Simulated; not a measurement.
Consider the substitution at a C–C bond: `C=CCCl` + `CCS` → `C=CSCC` + `CCl`.

Computed with an electronic-structure code on PBE0-D4/def2-TZVP structures; ΔE is electronic, products minus reactants. CCSD(T)/CBS is the MP2 limit (def2-TZVPP, def2-QZVPP) plus CCSD(T) − MP2 in def2-TZVPP, frozen cores. This one scheme is used for every species. Functionals use def2-TZVPP. B3LYP here is the variant with VWN-RPA as its local correlation; programs differ in this. One conformer a species, not always the lowest.

Question: Is it downhill or uphill in electronic energy at CCSD(T)/CBS, and by how much? (Best estimate.)

Answer: the program gave: Nearly level: ΔE = -0.1 kJ/mol.

Question: What do these levels give: PBE0-D4, B3LYP-D4, ωB97X-V, ωB97M-V, B2PLYP, PBE, r2SCAN, PBE0, B3LYP, HF/def2-TZVPP, HF/def2-QZVPP, CCSD/CBS(def2)? (An estimate is asked.)

Answer: The calculation gave: PBE0-D4 -4.9, B3LYP-D4 -3.9, ωB97X-V -0.3, ωB97M-V -0.2, B2PLYP -0.2, PBE -5.6, r2SCAN -6.7, PBE0 -1.8, B3LYP 1.6, HF/def2-TZVPP 14.7, HF/def2-QZVPP 14.7, CCSD/CBS(def2) 3.4 kJ/mol.

Largest T1 diagnostic among the species: 0.011.

From PBE to PBE0 (25 % exact exchange), in def2-TZVPP and without D4, ΔE moves by +3.8 kJ/mol. In def2-TZVPP, CCSD(T) changes the Hartree–Fock value by −13.1 kJ/mol (the triples alone add −3.5 kJ/mol) and MP2 changes it by −17.9 kJ/mol. The D4 term adds −5.6 kJ/mol with B3LYP and −3.2 kJ/mol with PBE0; it sums over pairs of atoms, weighted by their polarisabilities, and B3LYP, whose exchange is more repulsive, gets the larger term.

Wall times of runs on species here (5 to 13 atoms): PBE0-D4/def2-TZVPP single point (4 runs), 1.3 to 6.5 s each on 2 to 4 threads, plus one NVIDIA H100 GPU for one of the runs; PBE0-D4/def2-TZVP vibrational analysis (3 runs), 16 to 64 s each on 2 to 4 threads. They ran on various AMD EPYC, Arm Neoverse and Intel Xeon processors (where recorded). Some hosts and some GPUs were shared, so the times are rough. The program was a development build.
